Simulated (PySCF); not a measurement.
# Telling settings apart by their effects on wB97X-D/pcSseg-2 results

All runs: PySCF with density fitting, gas phase, non-relativistic, closed shells, each molecule at its own PBE0-D3(BJ)/def2-TZVP geometry. Shieldings use GIAOs. Starting from wB97X-D/pcSseg-2, one thing was changed at a time: the functional to PBE0, the functional to B97-2, the functional to KT3.

Changes against wB97X-D/pcSseg-2 in 7 molecules:

```json
{"molecule": "O=Cc1ccoc1", "changed to": "PBE0", "mean 1H shielding (ppm)": "-0.12", "mean 13C shielding (ppm)": "+1.4", "HOMO energy (eV)": "+1.78"}
{"molecule": "O=Cc1ccoc1", "changed to": "B97-2", "mean 1H shielding (ppm)": "+0.03", "mean 13C shielding (ppm)": "+3.7", "HOMO energy (eV)": "+2.03"}
{"molecule": "O=Cc1ccoc1", "changed to": "KT3", "mean 1H shielding (ppm)": "+0.08", "mean 13C shielding (ppm)": "+10.6", "HOMO energy (eV)": "+2.97"}
{"molecule": "Fc1cccs1", "changed to": "PBE0", "mean 1H shielding (ppm)": "-0.10", "mean 13C shielding (ppm)": "+1.8", "HOMO energy (eV)": "+1.79"}
{"molecule": "Fc1cccs1", "changed to": "B97-2", "mean 1H shielding (ppm)": "+0.06", "mean 13C shielding (ppm)": "+3.9", "HOMO energy (eV)": "+2.05"}
{"molecule": "Fc1cccs1", "changed to": "KT3", "mean 1H shielding (ppm)": "+0.18", "mean 13C shielding (ppm)": "+10.3", "HOMO energy (eV)": "+2.89"}
{"molecule": "OCc1ccc(F)cc1", "changed to": "PBE0", "mean 1H shielding (ppm)": "-0.11", "mean 13C shielding (ppm)": "+1.2", "HOMO energy (eV)": "+1.74"}
{"molecule": "OCc1ccc(F)cc1", "changed to": "B97-2", "mean 1H shielding (ppm)": "+0.04", "mean 13C shielding (ppm)": "+3.1", "HOMO energy (eV)": "+1.99"}
{"molecule": "OCc1ccc(F)cc1", "changed to": "KT3", "mean 1H shielding (ppm)": "+0.16", "mean 13C shielding (ppm)": "+8.1", "HOMO energy (eV)": "+2.81"}
{"molecule": "FCOc1ccccc1", "changed to": "PBE0", "mean 1H shielding (ppm)": "-0.11", "mean 13C shielding (ppm)": "+1.3", "HOMO energy (eV)": "+1.73"}
{"molecule": "FCOc1ccccc1", "changed to": "B97-2", "mean 1H shielding (ppm)": "+0.06", "mean 13C shielding (ppm)": "+3.2", "HOMO energy (eV)": "+1.98"}
{"molecule": "FCOc1ccccc1", "changed to": "KT3", "mean 1H shielding (ppm)": "+0.16", "mean 13C shielding (ppm)": "+8.3", "HOMO energy (eV)": "+2.76"}
{"molecule": "C=C(Cl)C#N", "changed to": "PBE0", "mean 1H shielding (ppm)": "-0.08", "mean 13C shielding (ppm)": "+1.0", "HOMO energy (eV)": "+1.81"}
{"molecule": "C=C(Cl)C#N", "changed to": "B97-2", "mean 1H shielding (ppm)": "+0.09", "mean 13C shielding (ppm)": "+3.0", "HOMO energy (eV)": "+2.06"}
{"molecule": "C=C(Cl)C#N", "changed to": "KT3", "mean 1H shielding (ppm)": "+0.29", "mean 13C shielding (ppm)": "+9.3", "HOMO energy (eV)": "+2.94"}
{"molecule": "CCCCl", "changed to": "PBE0", "mean 1H shielding (ppm)": "-0.14", "mean 13C shielding (ppm)": "-0.5", "HOMO energy (eV)": "+1.91"}
{"molecule": "CCCCl", "changed to": "B97-2", "mean 1H shielding (ppm)": "-0.04", "mean 13C shielding (ppm)": "-1.5", "HOMO energy (eV)": "+2.17"}
{"molecule": "CCCCl", "changed to": "KT3", "mean 1H shielding (ppm)": "-0.09", "mean 13C shielding (ppm)": "-4.5", "HOMO energy (eV)": "+3.18"}
{"molecule": "CC(C)Cl", "changed to": "PBE0", "mean 1H shielding (ppm)": "-0.13", "mean 13C shielding (ppm)": "-0.4", "HOMO energy (eV)": "+1.91"}
{"molecule": "CC(C)Cl", "changed to": "B97-2", "mean 1H shielding (ppm)": "-0.03", "mean 13C shielding (ppm)": "-1.2", "HOMO energy (eV)": "+2.17"}
{"molecule": "CC(C)Cl", "changed to": "KT3", "mean 1H shielding (ppm)": "-0.08", "mean 13C shielding (ppm)": "-3.9", "HOMO energy (eV)": "+3.17"}
```

For `CC#N` the wB97X-D/pcSseg-2 run gave mean 1H shielding 29.89 ppm, mean 13C shielding 123.1 ppm, HOMO energy -11.41 eV. The changed runs lost their labels:

```
run  mean 1H shielding (ppm)  mean 13C shielding (ppm)  HOMO energy (eV)
  A                    29.86                     124.1             -9.22
  B                    29.80                     126.9             -8.14
  C                    29.77                     123.8             -9.50
```

Problem. Which run belongs to which change?

Solution. A: B97-2; B: KT3; C: PBE0.

| run | change of mean 1H shielding (ppm), here / mean of the others | change of mean 13C shielding (ppm), here / mean of the others | change of HOMO energy (eV), here / mean of the others | next best match |
| --- | --- | --- | --- | --- |
| A | -0.03 / +0.03 | +1.0 / +2.0 | +2.19 / +2.06 | PBE0 |
| B | -0.09 / +0.10 | +3.8 / +5.5 | +3.27 / +2.96 | B97-2 |
| C | -0.12 / -0.11 | +0.7 / +0.8 | +1.91 / +1.81 | B97-2 |

Each run is given to the change whose mean effect on the other molecules lies nearest, every quantity measured in units of its scatter between molecules.

Problem. Would one quantity have been enough? Give each run to the change with the nearest mean effect on that quantity alone.

Solution. HOMO energy: 3 of 3 runs rightly; mean 1H shielding: 2 of 3 runs rightly; mean 13C shielding: 2 of 3 runs rightly.

Only sets that this rule tells apart clearly are shown.

Wall times with 6 to 16 atoms in the input: B97-2/pcSseg-2 NMR shielding (8 runs), 3.2 s to 3.1 min each; PBE0/pcSseg-2 NMR shielding (8 runs), 5.4 s to 2.7 min each; wB97X-D/pcSseg-2 NMR shielding (8 runs), 4.2 s to 3.3 min each; KT3/pcSseg-2 NMR shielding (8 runs), 5.3 s to 3 min each. They ran on 1 to 2 threads of various AMD EPYC, Arm Neoverse and Intel Xeon processors. This isn't a like-for-like benchmark. The hosts were shared with other jobs.
